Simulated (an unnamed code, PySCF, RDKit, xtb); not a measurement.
**CH3O+: a search for the lowest isomer**

Task: start from the formula CH3O+ (charge +1), draw up candidate structures, narrow them down in stages, and characterise the one that lies lowest at 400 K.

Plan: many cheap relaxations first (GFN2-xTB), then density-functional screening, relaxation at B3LYP-D4/def2-TZVP, vibrations and a final energy. The numbers are computed, not measured.

4 further runs of the same task are left out: 4 set aside as unsound or not needed.

### 1 Drawing up candidates

A program enumerates the bonding patterns with one Lewis structure each (two rings at most, one unusual centre or charged pair), with their diastereomers. O–O, O–halogen and N–halogen bonds and N–N–N chains are not drawn. That gives 1 candidate.

```tsv
label	SMILES	spin
c594	[CH2+]O	singlet
```

Candidates are built by distance geometry, with a force field where one applies, in up to four conformers (letters a to d). 4 starts with atoms placed at random are added, to find patterns that the rules miss.

### 2 Search with GFN2-xTB

All 5 starts are relaxed the same way. One of them, c818 (atoms placed at random), in full:

Contents of start.xyz:

```xyz
5
c818
C      1.305750    -0.232950     0.240220
O      1.074520     0.278870     1.516430
H     -0.103780     0.331840     1.227910
H      1.421500     0.501790    -0.536550
H      1.802660    -0.608460    -0.697440
```

Started as:

```bash
xtb start.xyz --gfn 2 --opt --chrg 1
```

Log, cut to the lines that bear on the results:

```text
* xtb version 6.7.1
[...]
          :  # basis functions                  11          :
[...]
          :  # electrons                        12          :
[...]
          :  Hamiltonian                  GFN2-xTB          :
[...]
          :  net charge                          1          :
          :  unpaired electrons                  0          :
[...]
   *** convergence criteria satisfied after 10 iterations ***
[...]
   *** GEOMETRY OPTIMIZATION CONVERGED AFTER 12 ITERATIONS ***
[...]
   *** convergence criteria satisfied after 3 iterations ***
[...]
         ::                     SUMMARY                     ::
         :::::::::::::::::::::::::::::::::::::::::::::::::::::
         :: total energy              -7.190572830433 Eh    ::
         :: gradient norm              0.000554076891 Eh/a0 ::
         :: HOMO-LUMO gap              3.855752820987 eV    ::
         ::.................................................::
         :: SCC energy                -7.267246156966 Eh    ::
         :: -> isotropic ES            0.143810164944 Eh    ::
         :: -> anisotropic ES         -0.012357793086 Eh    ::
         :: -> anisotropic XC          0.005583406862 Eh    ::
         :: -> dispersion             -0.000583337835 Eh    ::
         :: repulsion energy           0.076673326533 Eh    ::
         :: add. restraining           0.000000000000 Eh    ::
         :: total charge               1.000000000000 e     ::
         :::::::::::::::::::::::::::::::::::::::::::::::::::::
[...]
         6        2.0000           -0.7472686             -20.3342 (HOMO)
         7                         -0.6055723             -16.4785 (LUMO)
[...]
     #   Z          covCN         q      C6AA      α(0)
     1   6          2.702     0.171    24.295     8.068
     2   8          1.656    -0.022    14.784     5.191
     3   1          0.801     0.426     0.440     1.043
     4   1          0.923     0.193     1.135     1.666
     5   1          0.923     0.232     0.950     1.524
[...]
     #   Z sym  total        # sym  WBO       # sym  WBO       # sym  WBO
 ---------------------------------------------------------------------------
     1   6      3.681 --     2      1.839     4      0.928     5      0.909
     2   8      2.655 --     1      1.839     3      0.782
     3   1      0.819 --     2      0.782
     4   1      0.963 --     1      0.928
     5   1      0.946 --     1      0.909
 ---------------------------------------------------------------------------
[...]
molecular dipole:
                 x           y           z       tot (Debye)
 q only:        1.844       0.332       0.801
   full:        1.729       0.506       0.788       4.996
molecular quadrupole (traceless):
[...]
          | TOTAL ENERGY               -7.190572830433 Eh   |
          | GRADIENT NORM               0.000554076891 Eh/α |
          | HOMO-LUMO GAP               3.855752820987 eV   |
           -------------------------------------------------
[...]
```

Hardware: 1 thread of Arm Neoverse V1, shared host.

### 3 What the search left

5 of the 5 relaxations converged; 3 ended on a minimum already found. 2 distinct structures remain:

```tsv
label	start	SMILES after	spin	energy (kcal/mol)
c818	random and drawn	[CH2+]O	singlet	0.0
c014	random	[CH][OH2+]	singlet	68.8
```

### 4 Single points on the low minima

A choice of the minima (the low ones first, few conformers of a pattern, up to a cap) and the lowest that fell apart get a single point at r2SCAN-D4/def2-SVP on the tight-binding geometry, and one at HF/STO-3G for comparison. The lowest singlets are also tried as triplets at the same geometry (label ending in t). The first, c818:

Contents of input.yaml:

```yaml
crystal:
  periodic: [false, false, false]
  atoms:
    - symbol: C
      position_ang: [1.331924, -0.047756, 0.044886]
    - symbol: O
      position_ang: [0.818790, -0.139638, 1.149685]
    - symbol: H
      position_ang: [0.169393, 0.536379, 1.478964]
    - symbol: H
      position_ang: [1.138233, 0.757553, -0.676345]
    - symbol: H
      position_ang: [2.042309, -0.835448, -0.246620]
basis:
  gaussian:
    orbitals: def2-SVP
total_charge: 1
hamiltonian:
  xc: r2scan
  dispersion: d4
scf:
  lower_state_search: off
```

Started as:

```bash
dft run input.yaml --threads 1 --pin off --max-ram 2610MiB --events-out events.jsonl --progress --plain --runs-dir runs
```

Log:

```text
Warning: RAYON_NUM_THREADS=1 ignored (pool sized by the plan → 1); use --threads N
Functional definition: r2SCAN
  name "r2SCAN"
  parameter k0 = 0.174
  parameter k1 = 0.065
  parameter a1 = 4.9479
  exchange = r2scan_x(k0 = k0, k1 = k1, a1 = a1)
  correlation = r2scan_c
these checks for a lower state are left out or cut short: stability, starts, cluster_reference, orbital_swaps, neighbouring_geometries, increment
475 factors; their error is unknown
mean field evaluation 1: about -3109.9661 eV, gradient 7.1e1 eV
mean field evaluation 2: about -3087.9151 eV, gradient 1.2e2 eV
mean field evaluation 4: about -3119.1920 eV, gradient 4.8e0 eV
mean field evaluation 8: about -3119.2275 eV, gradient 8.2e-3 eV
mean field -3119.22745018 eV, -114.6294945057 hartree, gradient 1.2e-6 eV, S^2 0.000000; 0 other end points of the search recorded, 0 dependent functions left out
reference -3119.22745570 eV, -114.6294947086 hartree; 8, 8 occupied and 35, 35 virtual orbitals, 475 factors
Total energy: -3119.23259741 eV, -114.6296836629 hartree
Checks for a lower state left out: stability, starts, cluster_reference, orbital_swaps, neighbouring_geometries, increment
```

Wall time 0.75 s (1 thread of Arm Neoverse V1, shared host).

Relative energies in kcal/mol, each column from its lowest structure that stays in one piece:

```tsv
label	SMILES	spin	GFN2-xTB	HF/STO-3G	r2SCAN-D4/def2-SVP
c818	[CH2+]O	singlet	0.0	0.0	0.0
c014	[CH][OH2+]	singlet	68.8	69.4	87.1
c014t	[CH][OH2+]	triplet	–	–	97.3
c818t	[CH2+]O	triplet	–	–	113.2
```

### 5 Refinement at B3LYP-D4/def2-TZVP

3 candidates are relaxed at B3LYP-D4/def2-TZVP (chosen among the lowest in one piece, with other spins of them). The first, c818:

Contents of input.yaml:

```yaml
basis:
  gaussian: {orbitals: def2-TZVP}
crystal:
  periodic: [false, false, false]
  atoms:
    - {symbol: C, position_ang: [1.331924, -0.047756, 0.044886]}
    - {symbol: O, position_ang: [0.818790, -0.139638, 1.149685]}
    - {symbol: H, position_ang: [0.169393, 0.536379, 1.478964]}
    - {symbol: H, position_ang: [1.138233, 0.757553, -0.676345]}
    - {symbol: H, position_ang: [2.042309, -0.835448, -0.246620]}
total_charge: 1
hamiltonian: {xc: {name: B3LYP}, dispersion: d4}
scf: {lower_state_search: off}
relax: {f_tol: 0.003}
```

Started as:

```bash
dft run input.yaml --threads 1 --pin off --max-ram 2610MiB --events-out events.jsonl --progress --plain --runs-dir runs
```

Log, cut to the lines that bear on the results:

```text
Warning: RAYON_NUM_THREADS=1 ignored (pool sized by the plan → 1); use --threads N
[...]
Functional definition: B3LYP
  name "B3LYP"
[...]
463 factors; their error is unknown
[...]
mean field -3124.79770048 eV, -114.8341974288 hartree, gradient 5.0e-6 eV, S^2 0.000000; 0 other end points of the search recorded, 0 dependent functions left out
[...]
reference -3124.79786519 eV, -114.8342034815 hartree; 8, 8 occupied and 72, 72 virtual orbitals, 463 factors
relax step   1: F+E_penalty+E_count = -3124.83329449 eV  Δ(F+E_penalty+E_count) = +0.000e0 eV  max|allowed force component| = 1.789e0 eV/Å  Δτ_max = 0.0000 Å  (14 SCF iters, accepted)
[...]
relax step   5: F+E_penalty+E_count = -3124.88107448 eV  Δ(F+E_penalty+E_count) = -2.609e-5 eV  max|allowed force component| = 4.955e-3 eV/Å  Δτ_max = 0.0010 Å  (21 SCF iters, accepted)
[...]
relax step   6: F+E_penalty+E_count = -3124.88107611 eV  Δ(F+E_penalty+E_count) = -1.627e-6 eV  max|allowed force component| = 2.541e-3 eV/Å  Δτ_max = 0.0005 Å  (21 SCF iters, accepted)
Total energy: -3124.88123790 eV, -114.8372673721 hartree
Atom 0 at     1.341187    -0.054793     0.036687 Å, force     0.000255    -0.000183    -0.002541 eV/Å
Atom 1 at     0.823996    -0.156382     1.163970 Å, force     0.000127    -0.001150     0.001832 eV/Å
Atom 2 at     0.188899     0.550802     1.420754 Å, force    -0.000544     0.000921    -0.000075 eV/Å
Atom 3 at     1.104218     0.773990    -0.633291 Å, force    -0.000135     0.000545     0.000307 eV/Å
Atom 4 at     2.042348    -0.842527    -0.237550 Å, force     0.000297    -0.000133     0.000477 eV/Å
Dipole moment:    -0.057313     0.304303    -0.302779 e Å
Checks for a lower state left out: stability, starts, cluster_reference, orbital_swaps, neighbouring_geometries, increment
```

Wall time 5.1 s (1 thread of Arm Neoverse V1, shared host).

Energy change by step (eV): 0.0000, -0.0318, -0.0454, -0.0478, -0.0478, -0.0478.

After the run. Bond lengths: C1–O2 1.244 Å, O2–H3 0.985 Å, C1–H4 1.092 Å, C1–H5 1.090 Å. Angles: C1–O2–H3 116.5°, O2–C1–H4 121.8°, O2–C1–H5 115.9°, H4–C1–H5 122.3°.

### 6 Ranking at B3LYP-D4/def2-TZVP

```tsv
label	spin	r2SCAN-D4/def2-SVP (kcal/mol)	B3LYP-D4/def2-TZVP, relaxed (kcal/mol)	time
c818	singlet	0.0	0.0	5.1 s
c014	singlet	87.1	80.6	7.8 s
c014t	triplet	97.3	93.1	29 s
```

c818: Bond lengths: C1–O2 1.244 Å, O2–H3 0.985 Å, C1–H4 1.092 Å, C1–H5 1.090 Å. Angles: C1–O2–H3 116.5°, O2–C1–H4 121.8°, O2–C1–H5 115.9°, H4–C1–H5 122.3°.

c014: Bond lengths: C1–O2 1.393 Å, O2–H3 0.984 Å, O2–H4 0.992 Å, C1–H5 1.106 Å. Angles: C1–O2–H3 116.4°, C1–O2–H4 128.1°, O2–C1–H5 102.1°, H3–O2–H4 115.5°.

c014t: Bond lengths: C1–O2 1.422 Å, O2–H3 0.984 Å, O2–H4 0.984 Å, C1–H5 1.090 Å. Angles: C1–O2–H3 117.0°, C1–O2–H4 117.0°, O2–C1–H5 119.8°, H3–O2–H4 112.9°.

### 7 Harmonic analysis of the finalists

The lowest few in one piece go on as finalists. Harmonic vibrations at B3LYP-D4/def2-TZVP test each finalist and give the zero-point energy and the thermal terms. The first, c818:

Contents of input.yaml:

```yaml
crystal:
  periodic: [false, false, false]
  atoms:
    - {symbol: C, position_ang: [1.341187, -0.054793, 0.036687]}
    - {symbol: O, position_ang: [0.823996, -0.156382, 1.163970]}
    - {symbol: H, position_ang: [0.188899, 0.550802, 1.420754]}
    - {symbol: H, position_ang: [1.104218, 0.773990, -0.633291]}
    - {symbol: H, position_ang: [2.042348, -0.842527, -0.237550]}
basis:
  gaussian: {orbitals: def2-TZVP}
total_charge: 1
hamiltonian: {xc: {name: B3LYP}, dispersion: d4}
scf: {lower_state_search: off}
phonons: {}
```

Started as:

```bash
dft run input.yaml --threads 1 --pin off --max-ram 2610MiB --events-out events.jsonl --progress --plain --runs-dir runs
```

Log, cut to the lines that bear on the results:

```text
Warning: RAYON_NUM_THREADS=1 ignored (pool sized by the plan → 1); use --threads N
[... 2 set-up lines as earlier in the session ...]
[...]
463 factors; their error is unknown
[...]
mean field -3124.84545920 eV, -114.8359525291 hartree, gradient 5.4e-6 eV, S^2 0.000000; 0 other end points of the search recorded, 0 dependent functions left out
[...]
reference -3124.84562099 eV, -114.8359584748 hartree; 8, 8 occupied and 72, 72 virtual orbitals, 463 factors
[...]
463 factors; their error is unknown
mean field -3124.84532280 eV, -114.8359475168 hartree, gradient 2.5e-6 eV, S^2 0.000000; 0 other end points of the search recorded, 0 dependent functions left out
[...]
reference -3124.84548455 eV, -114.8359534610 hartree; 8, 8 occupied and 72, 72 virtual orbitals, 463 factors
[...]
463 factors; their error is unknown
[...]
reference -3124.84559679 eV, -114.8359575856 hartree; 8, 8 occupied and 72, 72 virtual orbitals, 463 factors
Total energy: -3124.88123777 eV, -114.8372673673 hartree
Atom 0 at     1.341187    -0.054793     0.036687 Å, force     0.000252    -0.000155    -0.002585 eV/Å
Atom 1 at     0.823996    -0.156382     1.163970 Å, force     0.000111    -0.001159     0.001879 eV/Å
Atom 2 at     0.188899     0.550802     1.420754 Å, force    -0.000541     0.000919    -0.000079 eV/Å
Atom 3 at     1.104218     0.773990    -0.633291 Å, force    -0.000128     0.000538     0.000309 eV/Å
Atom 4 at     2.042348    -0.842527    -0.237550 Å, force     0.000306    -0.000143     0.000477 eV/Å
Dipole moment:    -0.057313     0.304303    -0.302778 e Å
Vibrations: 1020.41 1110.18 1246.44 1374.35 1479.82 1665.75 3077.66 3218.65 3555.10 cm⁻¹, zero-point energy 1.100258 eV
Checks for a lower state left out: stability, starts, cluster_reference, orbital_swaps, neighbouring_geometries, increment
```

Wall time 23 s (1 thread of Arm Neoverse V1, shared host).

### 8 Zero-point energy and free-energy terms

At 400 K and 1 atm, ideal gas, rigid rotor and harmonic oscillator:

```tsv
label	SMILES	spin	point group	lowest mode (cm⁻¹)	zero-point (kcal/mol)	G − E (kcal/mol)
c818	[CH2+]O	singlet	Cs	1020	25.4	5.9
c014	[CH][OH2+]	singlet	Cs	606	23.6	3.9
c014t	[CH][OH2] ‡	triplet	Cs	380	22.7	1.9
```

‡ marks the bonded skeleton alone, with all bonds drawn single: no Lewis structure was assigned that passes a check against the bond lengths.

### 9 The final energy

Single points at CCSD(T)/def2-TZVPP on the refined geometries decide the order.

c818, CCSD(T)/def2-TZVPP:

Edit input.yaml of step 7 so:

```diff
@@ -9,6 +9,4 @@
 basis:
-  gaussian: {orbitals: def2-TZVP}
+  gaussian: {orbitals: def2-TZVPP}
 total_charge: 1
-hamiltonian: {xc: {name: B3LYP}, dispersion: d4}
-scf: {lower_state_search: off}
-phonons: {}
+correlation: {method: ccsd_t, frozen_orbitals: {C: 1, O: 1, H: 0}}
```

Started as:

```bash
dft run input.yaml --threads 1 --pin off --max-ram 2610MiB --events-out events.jsonl --progress --plain --runs-dir runs
```

Log, cut to the lines that bear on the results:

```text
Warning: RAYON_NUM_THREADS=1 ignored (pool sized by the plan → 1); use --threads N
Functional definition: HF
  name "HF"
[...]
626 factors; integrals over basis functions are off by at most 6.0e-4 eV
[...]
mean field -3107.89122860 eV, -114.2128960467 hartree, gradient 2.3e-6 eV, S^2 0.000000; 0 other end points of the search recorded, 0 dependent functions left out
2 core orbitals not correlated: weight in the atoms' cores, before any rotation towards them, 1.000 or more for the frozen orbitals, at most 0.000 for the correlated occupied ones
reference -3107.89122860 eV, -114.2128960467 hartree; 6, 6 occupied and 96, 96 virtual orbitals, 626 factors
second order -10.31110712 eV of doubles, -0.00000000 eV of singles
cycle   1  -10.40767825 eV  change   -9.7e-2 eV  update   7.8e-2
[...]
cycle   9  -10.75775770 eV  change    6.8e-6 eV  update   7.7e-6
perturbative correction -0.39350400 eV, -0.0144610054 hartree
Total energy: -3119.04249030 eV, -114.6226973555 hartree
```

Run time: 5.1 s. Hardware: 1 thread of Arm Neoverse V1, shared host.

### 10 c014 at CCSD(T)/def2-TZVPP

Contents of input.yaml:

```yaml
crystal:
  periodic: [false, false, false]
  atoms:
    - symbol: C
      position_ang: [0.688664, 0.802137, -1.527055]
    - symbol: O
      position_ang: [-0.005714, 0.061142, -0.572822]
    - symbol: H
      position_ang: [0.298857, -0.863806, -0.429702]
    - symbol: H
      position_ang: [-0.773929, 0.348555, -0.014640]
    - symbol: H
      position_ang: [0.162751, 1.773982, -1.493191]
basis:
  gaussian:
    orbitals: def2-TZVPP
total_charge: 1
correlation:
  method: ccsd_t
  frozen_orbitals: {C: 1, O: 1, H: 0}
```

Started as:

```bash
dft run input.yaml --threads 1 --pin off --max-ram 2610MiB --events-out events.jsonl --progress --plain --runs-dir runs
```

Log, cut to the lines that bear on the results:

```text
Warning: RAYON_NUM_THREADS=1 ignored (pool sized by the plan → 1); use --threads N
[... 2 set-up lines as earlier in the session ...]
[...]
632 factors; integrals over basis functions are off by at most 1.0e-3 eV
[...]
mean field -3104.57364527 eV, -114.0909771081 hartree, gradient 3.9e-6 eV, S^2 0.000000; 0 other end points of the search recorded, 0 dependent functions left out; unrestricted orbitals would lower it
2 core orbitals not correlated: weight in the atoms' cores, before any rotation towards them, 1.000 or more for the frozen orbitals, at most 0.000 for the correlated occupied ones
reference -3104.57364527 eV, -114.0909771081 hartree; 6, 6 occupied and 96, 96 virtual orbitals, 632 factors
second order -10.02497283 eV of doubles, -0.00000000 eV of singles
cycle   1  -10.31695628 eV  change   -2.9e-1 eV  update   7.1e-2
[...]
cycle  11  -10.68912634 eV  change   -1.4e-5 eV  update   4.9e-6
perturbative correction -0.36647781 eV, -0.0134678110 hartree
Total energy: -3115.62924941 eV, -114.4972630666 hartree
```

Wall time 5.1 s (1 thread of Arm Neoverse V1, shared host).

For c014 the log finds that unrestricted Hartree-Fock orbitals lie lower, a sign to watch the closed-shell reference there.

### 11 Putting it together

Energies in kcal/mol from c818; G adds the thermal terms to the CCSD(T)/def2-TZVPP energy. The columns left of the relaxed level are at the tight-binding geometries.

```tsv
label	SMILES	spin	r2SCAN-D4/def2-SVP	B3LYP-D4/def2-TZVP	HF/def2-TZVPP	MP2/def2-TZVPP	CCSD(T)/def2-TZVPP	G	share at equilibrium	T1
c818	[CH2+]O	singlet	0.0	0.0	0.0	0.0	0.0	0.0	100.0 %	0.019
c014	[CH][OH2+]	singlet	87.1	80.6	76.5	83.1	78.7	76.7	< 0.1 %	0.014
c014t	[CH][OH2] ‡	triplet	97.3	93.1	67.8	92.4	92.4	88.4	< 0.1 %	0.013
```

‡ marks the bonded skeleton alone, with all bonds drawn single: no Lewis structure was assigned that passes a check against the bond lengths.

Bond lengths: C1–O2 1.244 Å, O2–H3 0.985 Å, C1–H4 1.092 Å, C1–H5 1.090 Å. Angles: C1–O2–H3 116.5°, O2–C1–H4 121.8°, O2–C1–H5 115.9°, H4–C1–H5 122.3°.

```xyz
5

C     1.3412   -0.0548    0.0367
O     0.8240   -0.1564    1.1640
H     0.1889    0.5508    1.4208
H     1.1042    0.7740   -0.6333
H     2.0423   -0.8425   -0.2376
```

### 12 Density, orbitals and dipole (PBE0/def2-TZVPD)

Contents of input.yaml:

```yaml
crystal:
  periodic: [false, false, false]
  atoms:
    - {symbol: C, position_ang: [1.341187, -0.054793, 0.036687]}
    - {symbol: O, position_ang: [0.823996, -0.156382, 1.163970]}
    - {symbol: H, position_ang: [0.188899, 0.550802, 1.420754]}
    - {symbol: H, position_ang: [1.104218, 0.773990, -0.633291]}
    - {symbol: H, position_ang: [2.042348, -0.842527, -0.237550]}
basis:
  gaussian: {orbitals: def2-TZVPD}
total_charge: 1
hamiltonian: {xc: {name: PBE0}}
output: {forces: true, orbitals: {seedname: orbitals}}
```

Started as:

```bash
dft run input.yaml --threads 1 --pin off --max-ram 2610MiB --events-out events.jsonl --progress --plain --runs-dir runs
```

Log, cut to the lines that bear on the results:

```text
Warning: RAYON_NUM_THREADS=1 ignored (pool sized by the plan → 1); use --threads N
Functional definition: PBE0
  name "PBE0"
[...]
511 factors; their error is unknown
[...]
mean field -3121.22181187 eV, -114.7027859463 hartree, gradient 5.8e-5 eV, S^2 0.000000; 0 other end points of the search recorded, 0 dependent functions left out
[...]
reference -3121.22183399 eV, -114.7027867590 hartree; 8, 8 occupied and 96, 96 virtual orbitals, 511 factors
Total energy: -3121.22183399 eV, -114.7027867590 hartree
Atom 0 at     1.341187    -0.054793     0.036687 Å, force    -0.169674     0.004743     0.315937 eV/Å
Atom 1 at     0.823996    -0.156382     1.163970 Å, force     0.066135     0.069579    -0.220325 eV/Å
Atom 2 at     0.188899     0.550802     1.420754 Å, force     0.090157    -0.073619    -0.072605 eV/Å
Atom 3 at     1.104218     0.773990    -0.633291 Å, force    -0.018850     0.044220    -0.023076 eV/Å
Atom 4 at     2.042348    -0.842527    -0.237550 Å, force     0.032232    -0.044923     0.000069 eV/Å
Dipole moment:    -0.053722     0.296074    -0.298497 e Å
```

Wall time 1.6 s (1 thread of Arm Neoverse V1, shared host).

[end of part 1 of 2]
